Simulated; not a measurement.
```yaml
crystal:
  periodic: [false, false, false]
  atoms:
    - {symbol: C, position_ang: [-1.094964, -1.203681, -0.004365]}
    - {symbol: C, position_ang: [0.108552, -0.296106, -0.224669]}
    - {symbol: C, position_ang: [0.014173, 0.438219, -1.556333]}
    - {symbol: C, position_ang: [0.174419, 0.724310, 0.900809]}
    - {symbol: N, position_ang: [1.299349, 0.695079, 1.657195]}
    - {symbol: O, position_ang: [-0.723035, 1.514461, 1.107651]}
    - {symbol: H, position_ang: [-1.014946, -1.758309, 0.933522]}
    - {symbol: H, position_ang: [-1.183697, -1.924219, -0.820650]}
    - {symbol: H, position_ang: [-2.006945, -0.605154, 0.033108]}
    - {symbol: H, position_ang: [1.020906, -0.903845, -0.215857]}
    - {symbol: H, position_ang: [-0.068609, -0.274703, -2.379891]}
    - {symbol: H, position_ang: [0.891427, 1.064742, -1.734046]}
    - {symbol: H, position_ang: [-0.867846, 1.081198, -1.562085]}
    - {symbol: H, position_ang: [1.388736, 1.353879, 2.411469]}
    - {symbol: H, position_ang: [2.040681, 0.043329, 1.483444]}
basis:
  gaussian: {orbitals: STO-3G, nuclear_model: gaussian}
hamiltonian: {xc: {name: rPW86-PBE}}
```

```sh
$ dft run in.yaml --threads 2 --pin off --events-out ev --progress --plain --max-ram 22528MiB --backend cpu
```

Output, abridged:

```
Functional definition: rPW86-PBE
553 factors; integrals over basis functions are off by at most 4.2e-5 eV
mean field evaluation 1: about -7745.4233 eV, gradient 2.8e1 eV
mean field evaluation 2: about -7728.3128 eV, gradient 8.9e1 eV
mean field evaluation 4: about -7747.6766 eV, gradient 4.4e0 eV
mean field evaluation 8: about -7747.5707 eV, gradient 3.6e-2 eV
mean field -7747.57065983 eV, -284.7179702569 hartree, gradient 9.7e-6 eV, S^2 0.000000; 0 other end points of the search recorded, 0 dependent functions left out
reference -7747.57073940 eV, -284.7179731810 hartree; 24, 24 occupied and 15, 15 virtual orbitals, 553 factors
Total energy: -7747.57073940 eV, -284.7179731810 hartree
```

It took 2 s on 2 threads of an AMD EPYC 7R13 on a shared host, with 0.62 GiB of host memory at the peak.
